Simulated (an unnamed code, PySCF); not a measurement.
Wanted: the gas-phase enthalpy of formation of C[C@H](O)C(F)F at 298 K. Reaction (SMILES): C[C@H](O)C(F)F [(2S)-1,1-difluoropropan-2-ol] + 4 C (CH4) → 2 CC (C2H6) [ethane] + 2 CF (CH3F) + CO (CH4O) [methanol]; bond separation energy.

Each molecule is optimised on its own at B3LYP-D3(BJ)/def2-TZVP (unnamed code), one conformer each, not searched for the lowest. Cores are frozen in the correlated levels unless marked. UHF or UKS for open shells. Spin-orbit coupling is left out. No relativistic terms. CBS marks a two-point X^-3 extrapolation of the correlation energy; Hartree-Fock from the larger set. [CCSD(T)-MP2]/basis is that difference in the basis named. Thermal terms are rigid-rotor harmonic-oscillator values from B3LYP-D3(BJ) frequencies (unnamed code or PySCF) at 298.15 K and 1 atm. 1 Eh = 627.5095 kcal/mol. PBE is always shown; the other two functionals were drawn at random. The atomisation route leaves out scalar relativity and anharmonic zero-point terms, the atoms' spin-orbit terms, and in the frozen-core level the core correlation. Atomic data: G2/97 table in ASE.

Tabulated enthalpies of formation of the partners: C (CH4) -17.8 kcal/mol, ATcT 1.112; CC (C2H6) -20.0 kcal/mol, ATcT 1.112; CF (CH3F) -56.5 kcal/mol, ATcT 1.112; CO (CH4O) -48.0 kcal/mol, ATcT 1.112.

| level | computed ΔH of the reaction (kcal/mol) | ΔHf by atomisation and measured atoms (kcal/mol) |
|---|---|---|
| PBE/def2-TZVPD (unnamed code) | 27.6 | -186.5 |
| PBE0-D4/def2-TZVPD (unnamed code + dftd4) | 28.8 | -163.0 |
| wB97X-V/def2-TZVPD (unnamed code) | 29.2 | -160.8 |
| RI-MP2/CBS(cc-pVTZ,cc-pVQZ)+[CCSD(T)-MP2]/cc-pVTZ (unnamed code) | 30.2 | -161.3 |

**Question.** Derive ΔHf from the reaction at each level, and compare how far the levels part by the two routes.

**Answer.** 
The partners sum to -129.8 kcal/mol (products minus other reactants), so ΔHf = (-129.8 - ΔH):
- PBE/def2-TZVPD: -157.4
- PBE0-D4/def2-TZVPD: -158.6
- wB97X-V/def2-TZVPD: -159.0
- RI-MP2/CBS(cc-pVTZ,cc-pVQZ)+[CCSD(T)-MP2]/cc-pVTZ: -160.0
All levels span 2.6 kcal/mol by the reaction and 25.7 by atomisation; without PBE they span 1.4 and 2.2. The target has no sound value in the tables used.
